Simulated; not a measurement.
**Fe3Au: from a trial structure to a relaxed crystal**

Level of theory: DFT PBE, scalar-relativistic, plane waves, PAW. Cutoff 420 eV, Γ-centred k mesh, Gaussian smearing, collinear spin, first started from parallel moments.

Fe3Au was placed on the BiF3 (D0_3) structure type (Fm-3m, No. 225), with Au in place of Bi, Fe in place of F, at a guessed volume.

```
CELL_PARAMETERS angstrom
0.00000 3.07330 3.07330
3.07330 0.00000 3.07330
3.07330 3.07330 0.00000
ATOMIC_POSITIONS crystal
Fe 0.50000 0.50000 0.50000
Fe 0.25000 0.25000 0.25000
Fe 0.75000 0.75000 0.75000
Au 0.00000 0.00000 0.00000
```

Cell and atoms relax at zero pressure; the relaxation can't lower the symmetry of the start. After a coarse first stage the cell is made exact in the group found at 0.06 Å.

The zero of energy is the elements' standard structures at the same level; no fitted shifts are applied.

Question: Describe the relaxed structure.

Answer: It keeps Fm-3m (No. 225). The result has the BiF3 (D0_3) structure. Conventional cell: a = 6.013 Å. Fe on Wyckoff site b (1 atom of the primitive cell) is coordinated by 8 Fe at 2.60 Å and 6 Au at 3.01 Å; around Fe on Wyckoff site c (2 atoms of the primitive cell) lie 4 Au at 2.60 Å, 4 Fe at 2.60 Å and 6 Fe at 3.01 Å; around Au lie 8 Fe at 2.60 Å and 6 Fe at 3.01 Å.

```cif
data_structure
_symmetry_space_group_name_H-M 'Fm-3m'
_symmetry_Int_Tables_number 225
_cell_length_a 6.0129
_cell_length_b 6.0129
_cell_length_c 6.0129
_cell_angle_alpha 90.000
_cell_angle_beta 90.000
_cell_angle_gamma 90.000
_cell_volume 217.39
loop_
_atom_site_label
_atom_site_type_symbol
_atom_site_symmetry_multiplicity
_atom_site_Wyckoff_symbol
_atom_site_fract_x
_atom_site_fract_y
_atom_site_fract_z
_atom_site_occupancy
Fe1 Fe 4 b 0.50000 0.00000 0.00000 1
Fe2 Fe 8 c 0.25000 0.75000 0.75000 1
Au1 Au 4 a 0.00000 0.00000 0.00000 1
```

Question: What are its volume, energy, gap and moment?

Answer: The volume per atom is 13.59 Å³. The density is 11.14 g/cm³ and the energy over the elements is 0.20 eV/atom. The gap on the 14×14×14 mesh is 0 eV (a metal), the net moment per atom is 2.05 μB and the largest site moment is 2.80 μB.

The final run used a 14×14×14 mesh on its 4-atom cell and 0.10 eV smearing. For metals, differences of a few meV/atom aren't resolved. Spin–orbit coupling is left out. Symmetry constrained the relaxation, so the result can be a saddle point. The steps took of the order of 70 core-seconds in all.

Cost: 3 runs of about 1.2 core-minutes in all, on Intel Xeon 6975P-C (Granite Rapids) (shared hosts).